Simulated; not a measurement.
**NiRu: from a trial structure to a relaxed crystal**

Level of theory: DFT PBE, scalar-relativistic, plane waves, PAW. Cutoff 420 eV, Γ-centred k mesh, Gaussian smearing, collinear spin, first started from parallel moments.

NiRu was placed on the nickel arsenide structure type (P6_3/mmc, No. 194), with Ru in place of As, at a guessed volume.

```yaml
crystal:
  lattice:
    - [3.39719, 0.00000, 0.00000]
    - [-1.69860, 2.94206, 0.00000]
    - [0.00000, 0.00000, 4.85313]
  atoms:
    - { symbol: Ni, position: [0.00000, 0.00000, 0.00000] }
    - { symbol: Ni, position: [0.00000, 0.00000, 0.50000] }
    - { symbol: Ru, position: [0.33333, 0.66667, 0.25000] }
    - { symbol: Ru, position: [0.66667, 0.33333, 0.75000] }
```

Cell and atoms relax at zero pressure; the relaxation can't lower the symmetry of the start. After a coarse first stage the cell is made exact in the group found at 0.06 Å.

The zero of energy is the elements' standard structures at the same level; no fitted shifts are applied.

Q: Which crystal results?

A: It keeps P6_3/mmc (No. 194). The result has the nickel arsenide (Ni on Ni sites) structure. Conventional cell: a = 3.732 Å, c = 4.758 Å. Ni has 2 Ni at 2.38 Å and 6 Ru at 2.46 Å; Ru is coordinated by 6 Ni at 2.46 Å.

```cif
data_structure
_symmetry_space_group_name_H-M 'P6_3/mmc'
_symmetry_Int_Tables_number 194
_cell_length_a 3.7318
_cell_length_b 3.7318
_cell_length_c 4.7583
_cell_angle_alpha 90.000
_cell_angle_beta 90.000
_cell_angle_gamma 120.000
_cell_volume 57.39
loop_
_atom_site_label
_atom_site_type_symbol
_atom_site_symmetry_multiplicity
_atom_site_Wyckoff_symbol
_atom_site_fract_x
_atom_site_fract_y
_atom_site_fract_z
_atom_site_occupancy
Ni1 Ni 2 a 0.00000 0.00000 0.00000 1
Ru1 Ru 2 c 0.33333 0.66667 0.25000 1
```

Q: What are its volume, energy, gap and moment?

A: The volume per atom is 14.35 Å³. The density is 9.25 g/cm³ and the energy over the elements is 0.83 eV/atom. The gap on the 12×12×10 mesh is 0 eV (a metal). The net moment per atom is 0.99 μB. The largest site moment is 1.16 μB.

The final run used a 12×12×10 mesh on its 4-atom cell and 0.10 eV smearing. The k mesh leaves about 4 meV/atom of noise in metals. A structure relaxed within its symmetry needn't be a true minimum.

Cost: 3 runs of about 2.6 core-minutes in all, on AMD EPYC 7B13 (Zen 3) (shared hosts).